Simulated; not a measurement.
Born–Oppenheimer molecular dynamics of C2H7B (10 atoms, charge 0, multiplicity 1). It starts from a relaxed structure.

All numbers below come from RKS PBE0-D4/def2-SVP.

| Quantity | Value |
| --- | --- |
| ensemble | NVT, Langevin thermostat |
| time step | 1 fs |
| steps asked | 150 |
| set temperature | 500 K |
| friction | 0.005 /fs |
| seed | 909445 |

Frames 10 fs apart, positions in Å, forces in eV/Å.

Velocities at 0 fs (Å/ps):

```
B -1.59 -3.58 13.63
H -36.73 8.49 -8.26
C -0.92 5.17 -4.93
H 2.40 18.05 0.28
H -15.51 -4.14 -20.58
H 13.42 32.16 0.41
C 2.46 -7.09 -1.23
H 0.38 4.16 -5.51
H 35.10 24.52 0.75
H -0.35 -21.94 -39.90
```

```xyz
10
Properties=species:S:1:pos:R:3:forces:R:3 time_fs=0 energy_less_start_eV=0.000 T=450
B 0.000 -0.086 -0.073 0.00 0.00 0.00
H -0.002 -0.276 1.130 0.00 0.00 0.00
C 1.378 0.092 -0.788 0.00 0.00 0.00
H 1.776 -0.939 -0.892 0.00 0.00 0.00
H 1.329 0.519 -1.801 0.00 0.00 0.00
H 2.125 0.630 -0.185 0.00 0.00 0.00
C -1.376 -0.038 -0.812 0.00 0.00 0.00
H -2.117 -0.749 -0.414 0.00 0.00 0.00
H -1.788 0.967 -0.581 0.00 0.00 0.00
H -1.325 -0.119 -1.908 0.00 0.00 0.00
10
Properties=species:S:1:pos:R:3:forces:R:3 time_fs=10 energy_less_start_eV=0.301 T=275
B -0.007 -0.117 0.015 0.10 0.24 -0.66
H -0.207 -0.213 1.271 0.67 0.07 -1.18
C 1.362 0.166 -0.809 -0.67 -0.68 0.90
H 1.873 -0.814 -0.885 -0.03 -0.14 0.06
H 1.178 0.463 -1.853 -0.06 0.19 0.15
H 2.104 0.809 -0.328 0.06 0.27 0.09
C -1.318 -0.097 -0.851 -0.22 -1.14 1.66
H -2.192 -0.617 -0.408 0.21 0.14 -0.14
H -1.494 0.951 -0.667 -0.45 1.35 0.22
H -1.330 -0.193 -1.915 0.39 -0.31 -1.10
10
Properties=species:S:1:pos:R:3:forces:R:3 time_fs=20 energy_less_start_eV=0.313 T=279
B 0.001 -0.123 0.007 0.10 -0.11 0.75
H 0.002 -0.173 1.237 -0.19 -0.09 -0.36
C 1.307 0.208 -0.753 0.66 0.04 -1.15
H 1.950 -0.701 -0.848 -0.26 0.29 0.12
H 1.032 0.508 -1.787 0.27 -0.21 0.08
H 1.957 1.015 -0.389 0.00 -0.07 0.47
C -1.271 -0.153 -0.853 -0.75 -0.06 2.12
H -2.252 -0.457 -0.461 0.16 -0.48 -0.07
H -1.342 0.929 -0.757 -0.12 1.26 -0.01
H -1.138 -0.288 -1.883 0.13 -0.58 -1.94
10
Properties=species:S:1:pos:R:3:forces:R:3 time_fs=30 energy_less_start_eV=0.358 T=289
B 0.037 -0.120 0.044 -0.71 -0.34 -1.18
H 0.124 -0.247 1.207 -0.14 -0.11 1.03
C 1.300 0.278 -0.755 0.14 -1.01 0.01
H 1.948 -0.635 -0.698 0.05 0.54 0.07
H 1.093 0.459 -1.817 0.20 0.31 -0.03
H 1.778 1.100 -0.231 0.64 0.37 -0.09
C -1.263 -0.185 -0.830 -0.72 -0.41 2.34
H -2.253 -0.613 -0.520 0.76 0.51 0.22
H -1.283 0.911 -0.879 -0.63 0.54 -0.42
H -1.039 -0.565 -1.782 0.42 -0.39 -1.95
10
Properties=species:S:1:pos:R:3:forces:R:3 time_fs=40 energy_less_start_eV=0.306 T=254
B 0.029 -0.126 0.069 0.56 1.19 -1.31
H 0.127 -0.362 1.246 -0.09 -0.12 0.13
C 1.306 0.344 -0.750 0.87 -1.35 0.97
H 2.066 -0.475 -0.548 -0.48 0.35 -0.45
H 1.256 0.532 -1.824 -0.38 -0.22 -0.25
H 1.863 1.174 -0.339 0.13 0.79 0.62
C -1.245 -0.205 -0.820 -2.31 0.08 1.86
H -2.152 -0.730 -0.386 0.83 0.36 -0.36
H -1.639 0.780 -1.170 0.48 -0.12 0.36
H -0.971 -0.681 -1.721 0.39 -0.96 -1.56
10
Properties=species:S:1:pos:R:3:forces:R:3 time_fs=50 energy_less_start_eV=0.278 T=322
B 0.031 -0.050 0.021 0.25 -0.91 1.11
H 0.086 -0.448 1.223 -0.12 0.52 -0.85
C 1.367 0.372 -0.677 0.34 -1.75 -0.52
H 2.201 -0.411 -0.596 -1.03 0.81 0.26
H 1.199 0.488 -1.745 0.03 0.26 -0.57
H 1.772 1.287 -0.304 0.53 1.07 0.59
C -1.280 -0.246 -0.810 -1.54 0.24 1.34
H -2.117 -0.832 -0.285 0.99 0.92 -0.60
H -1.705 0.683 -1.274 0.27 -0.43 0.36
H -0.956 -0.833 -1.645 0.27 -0.75 -1.12
10
Properties=species:S:1:pos:R:3:forces:R:3 time_fs=60 energy_less_start_eV=0.311 T=339
B 0.041 -0.024 -0.027 -0.07 -0.55 1.07
H 0.004 -0.306 1.185 0.25 0.25 -0.44
C 1.443 0.414 -0.633 -0.94 -1.73 0.26
H 2.216 -0.394 -0.389 -0.75 1.12 -0.31
H 1.352 0.609 -1.696 0.37 0.00 -0.60
H 1.675 1.335 -0.129 0.65 0.78 0.53
C -1.306 -0.293 -0.793 -1.41 0.27 0.53
H -2.179 -0.786 -0.187 1.59 0.92 -0.88
H -1.732 0.615 -1.329 0.49 -0.85 0.35
H -0.991 -1.007 -1.563 -0.19 -0.20 -0.51
10
Properties=species:S:1:pos:R:3:forces:R:3 time_fs=70 energy_less_start_eV=0.430 T=205
B 0.057 -0.034 -0.034 0.30 0.74 -1.35
H 0.048 -0.063 1.154 -0.04 -0.24 0.69
C 1.456 0.454 -0.602 1.16 -1.11 0.63
H 2.299 -0.214 -0.224 -0.95 0.03 -0.23
H 1.767 0.664 -1.630 -0.68 -0.05 -0.41
H 1.770 1.311 -0.008 -0.22 0.81 0.30
C -1.301 -0.344 -0.793 -1.01 0.58 0.55
H -2.094 -0.567 0.025 0.90 0.07 -1.67
H -1.699 0.471 -1.495 0.60 -0.54 1.08
H -1.177 -1.160 -1.532 -0.07 -0.30 0.41
10
Properties=species:S:1:pos:R:3:forces:R:3 time_fs=80 energy_less_start_eV=0.377 T=202
B 0.088 0.014 -0.074 -0.41 -0.20 0.92
H 0.060 0.042 1.156 -0.15 -0.09 -0.12
C 1.496 0.503 -0.544 -0.89 -0.53 -0.30
H 2.115 -0.298 -0.076 0.30 0.53 -0.23
H 1.684 0.619 -1.620 0.18 -0.07 0.02
H 1.635 1.453 -0.003 0.45 -0.07 0.01
C -1.268 -0.396 -0.783 -0.92 0.88 1.10
H -2.127 -0.503 -0.018 1.21 0.31 -0.95
H -1.488 0.518 -1.414 -0.12 -0.93 0.04
H -1.323 -1.330 -1.355 0.34 0.16 -0.50
10
Properties=species:S:1:pos:R:3:forces:R:3 time_fs=90 energy_less_start_eV=0.288 T=252
B 0.080 0.054 -0.055 -0.90 -0.45 1.88
H -0.047 0.041 1.188 0.21 0.16 -0.45
C 1.457 0.537 -0.522 0.70 0.63 -0.28
H 2.181 -0.131 -0.029 0.10 -0.30 -0.08
H 1.652 0.542 -1.610 0.10 0.22 0.21
H 1.738 1.512 -0.020 -0.43 -0.56 -0.64
C -1.230 -0.429 -0.768 -0.56 1.87 -0.48
H -2.108 -0.434 -0.060 0.76 -0.44 -0.72
H -1.449 0.389 -1.531 0.05 -0.59 0.53
H -1.150 -1.311 -1.404 -0.03 -0.53 0.03
10
Properties=species:S:1:pos:R:3:forces:R:3 time_fs=100 energy_less_start_eV=0.186 T=367
B 0.037 0.076 0.059 0.76 0.61 -0.76
H 0.037 0.130 1.278 -0.32 -0.17 -0.08
C 1.448 0.533 -0.540 -0.34 1.31 -0.21
H 2.192 -0.061 -0.023 0.63 -0.47 0.33
H 1.685 0.511 -1.627 -0.46 -0.24 0.31
H 1.720 1.595 -0.217 -0.49 -0.98 -0.09
C -1.188 -0.408 -0.804 -0.94 -0.05 0.40
H -2.083 -0.683 -0.181 0.46 0.46 -0.45
H -1.506 0.259 -1.656 0.36 -0.30 0.72
H -0.932 -1.359 -1.294 0.34 -0.16 -0.17
10
Properties=species:S:1:pos:R:3:forces:R:3 time_fs=110 energy_less_start_eV=0.244 T=353
B 0.050 0.138 0.120 -0.88 -0.66 -0.51
H -0.026 0.082 1.330 -0.07 0.12 0.05
C 1.429 0.515 -0.537 -1.57 1.37 -0.18
H 2.212 -0.033 -0.059 1.01 -0.38 0.56
H 1.408 0.285 -1.613 0.28 0.38 -0.04
H 1.564 1.631 -0.321 0.15 -1.13 -0.42
C -1.151 -0.428 -0.807 0.87 0.40 0.81
H -2.100 -0.788 -0.357 0.46 0.17 0.05
H -1.387 0.200 -1.683 0.19 -0.10 -0.05
H -0.552 -1.294 -1.170 -0.45 -0.16 -0.28
```

Of the whole run (150 fs, mean temperature of the second half 277 K): The mean temperature of the second half is 45 % below the set value. A run of 0.15 ps of so small a system gives no equilibrium averages.

Time of the run: 5.1 min on 1 thread of Arm Neoverse V1 (shared host), peak memory 0.12 GiB.
